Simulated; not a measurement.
Input file:

```yaml
crystal:
  periodic: [false, false, false]
  atoms:
    - {symbol: B, position_ang: [0.000000, -1.358854, -0.090412]}
    - {symbol: Si, position_ang: [0.000000, 0.218790, 1.056852]}
    - {symbol: Si, position_ang: [0.000000, 0.293674, -1.113422]}
    - {symbol: H, position_ang: [0.000000, 0.295418, 2.546020]}
basis:
  gaussian: {orbitals: cc-pVDZ}
magnetization: {spin_polarized: true, initial_magnetization: 4}
hamiltonian: {xc: {name: B3LYP}}
correlation: {method: ccsd_t, electrons: valence}
```

```sh
$ dft run in.yaml --threads 1 --pin off --events-out ev --progress --plain --max-ram 2393MiB
```

Output:

```
545 factors; integrals over basis functions are off by at most 1.2e-3 eV
mean field evaluation 1: about -16438.3538 eV, gradient 1.6e1 eV
mean field evaluation 2: about -16438.4761 eV, gradient 1.6e1 eV
mean field evaluation 4: about -16440.7121 eV, gradient 2.5e0 eV
mean field evaluation 8: about -16440.8019 eV, gradient 5.9e-1 eV
mean field evaluation 16: about -16440.8113 eV, gradient 3.6e-3 eV
mean field evaluation 32: about -16440.6087 eV, gradient 1.0e0 eV
mean field -16440.81129880 eV, -604.1886712487 hartree, gradient 4.9e-6 eV, S^2 6.012450; 6 other end points of the search recorded, 0 dependent functions left out
11 core orbitals not correlated: weight in the atoms' cores, before any rotation towards them, 1.000 or more for the frozen orbitals, at most 0.000 for the correlated occupied ones
reference -16404.73164633 eV, -602.8627684761 hartree; 8, 4 occupied and 36, 40 virtual orbitals, 545 factors
second order -5.98129644 eV of doubles, -0.24117575 eV of singles
cycle   1  -6.61186822 eV  change   -3.9e-1 eV  update   8.5e-2
cycle   2  -6.85339855 eV  change   -2.4e-1 eV  update   3.0e-2
cycle   3  -6.91644770 eV  change   -6.3e-2 eV  update   1.5e-2
cycle   4  -6.92014295 eV  change   -3.7e-3 eV  update   6.5e-3
cycle   5  -6.92076651 eV  change   -6.2e-4 eV  update   3.5e-3
cycle   6  -6.92036573 eV  change    4.0e-4 eV  update   2.2e-3
cycle   7  -6.92080032 eV  change   -4.3e-4 eV  update   1.5e-3
cycle   8  -6.92089887 eV  change   -9.9e-5 eV  update   1.1e-3
cycle   9  -6.92086714 eV  change    3.2e-5 eV  update   7.0e-4
cycle  10  -6.92097094 eV  change   -1.0e-4 eV  update   3.5e-4
cycle  11  -6.92099453 eV  change   -2.4e-5 eV  update   1.6e-4
cycle  12  -6.92097437 eV  change    2.0e-5 eV  update   6.4e-5
cycle  13  -6.92094104 eV  change    3.3e-5 eV  update   2.8e-5
cycle  14  -6.92092984 eV  change    1.1e-5 eV  update   1.2e-5
cycle  15  -6.92092864 eV  change    1.2e-6 eV  update   6.7e-6
perturbative correction -0.38270344 eV, -0.0140640922 hartree
Total energy: -16412.03527841 eV, -603.1311720046 hartree
```

Ran on 1 thread of Arm Neoverse V1, shared host: 7 s wall, 0.14 GiB peak host memory.
